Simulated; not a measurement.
Input for the program: R-CCSD(T)/aug-cc-pV(D+d)Z on CH4 (SMILES C) with ghost functions, monomers drawn apart or pushed together. Files ending in .json are basis or fitting sets from the Basis Set Exchange.

Input:
```yaml
crystal:
  periodic: [false, false, false]
  atoms:
    - {symbol: C, position_ang: [-0.02306616, 0.00422561, -0.17709725]}
    - {symbol: H, position_ang: [-0.03907513, 0.12355951, -1.25930005]}
    - {symbol: H, position_ang: [0.86418262, -0.56111658, 0.10647399]}
    - {symbol: H, position_ang: [0.00303375, 0.98590100, 0.29381095]}
    - {symbol: H, position_ang: [-0.92088547, -0.52784440, 0.13624174]}
basis:
  gaussian:
    orbitals: aug-cc-pV_D+d_Z.json
    ghost_atoms:
      - {symbol: O, position_ang: [-1.17206476, 0.41442328, 3.84543833]}
      - {symbol: S, position_ang: [0.03071558, -0.36973750, 3.76094750]}
      - {symbol: O, position_ang: [1.30148193, 0.30284681, 3.79974609]}
magnetization: {spin_polarized: false}
correlation: {method: ccsd_t, electrons: outside_noble_gas}
scf: {lower_state_search: off}
```

The log:

```
WARN dft: RAYON_NUM_THREADS=1 ignored (pool sized by the plan → 1); use --threads N
Functional definition: HF
these checks for a lower state are left out or cut short: stability, starts, cluster_reference, orbital_swaps, neighbouring_geometries, increment
integrals: 0.27 GiB planned
1019 factors; integrals over basis functions are off by at most 1.2e-3 eV
mean field: 0.21 GiB planned
mean field evaluation 1: about -1092.4807 eV, gradient 2.4e1 eV
mean field evaluation 2: about -1092.4807 eV, gradient 2.4e1 eV
mean field evaluation 4: about -1093.8780 eV, gradient 1.5e0 eV
mean field evaluation 8: about -1093.8896 eV, gradient 1.9e-4 eV
mean field -1093.88961920 eV, -40.1997020406 hartree, gradient 9.4e-7 eV, S^2 0.000000; 0 other end points of the search recorded, 0 dependent functions left out
1 core orbitals not correlated
reference -1093.88961920 eV, -40.1997020406 hartree; 4, 4 occupied and 132, 132 virtual orbitals, 1019 factors
second order -4.57300841 eV of doubles, -0.00000000 eV of singles
coupled cluster: 0.88 GiB planned
cycle   1  -5.04707446 eV  change   -4.7e-1 eV  update   4.2e-2
cycle   2  -5.19680794 eV  change   -1.5e-1 eV  update   1.3e-2
cycle   3  -5.20773496 eV  change   -1.1e-2 eV  update   3.0e-3
cycle   4  -5.20799106 eV  change   -2.6e-4 eV  update   8.0e-4
cycle   5  -5.20797917 eV  change    1.2e-5 eV  update   2.0e-4
cycle   6  -5.20801348 eV  change   -3.4e-5 eV  update   5.7e-5
cycle   7  -5.20802973 eV  change   -1.6e-5 eV  update   1.4e-5
cycle   8  -5.20803415 eV  change   -4.4e-6 eV  update   4.0e-6
perturbative correction -0.12262394 eV, -0.0045063468 hartree
Total energy: -1099.22027730 eV, -40.3956001124 hartree
Checks for a lower state left out: stability, starts, cluster_reference, orbital_swaps, neighbouring_geometries, increment
```

Self-consistency was reached.

Cost: around 5 core-seconds (rough).
